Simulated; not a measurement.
`CC1=CS1`. The species carries charge 0 and has multiplicity 1.

```
atom   x (Å)   y (Å)   z (Å)
  C1  -0.746   0.550   0.636
  C2   0.164  -0.139  -0.271
  C3   1.200  -0.819  -0.567
  S4   0.247  -0.451  -2.087
  H5  -0.830   1.603   0.354
  H6  -0.392   0.480   1.666
  H7  -1.746   0.112   0.568
  H8   2.104  -1.335  -0.298
```

What are the harmonic wavenumbers in cm⁻¹ at PBE0-D4/def2-TZVP (finite differences of forces, unscaled)? (Estimate.)

Computed: 189, 265, 301, 476, 679, 689, 911, 978, 1043, 1055, 1394, 1454, 1466, 1912, 3045, 3112, 3136, 3323.

Is this a minimum?

Yes, all 18 modes are real.

Give the ideal-gas thermochemistry at 298.15 K and 1 bar (rigid rotor, harmonic oscillator; point group Cs, symmetry number 1).

Zero-point energy 152.1 kJ/mol; H(298) − E = 167.6 kJ/mol; entropy 294.9 J/(mol·K), of which translation 162.2, rotation 103.1, vibration 29.6; G(298) − E = 79.6 kJ/mol.

Wall-clock times of runs on this molecule (8 atoms): PBE0-D4/def2-TZVP relaxation, 21 s; PBE0-D4/def2-TZVP vibrational analysis, 80 s. They ran on 2 threads of Arm Neoverse V2. The hosts were shared with other jobs. The program was a development build.
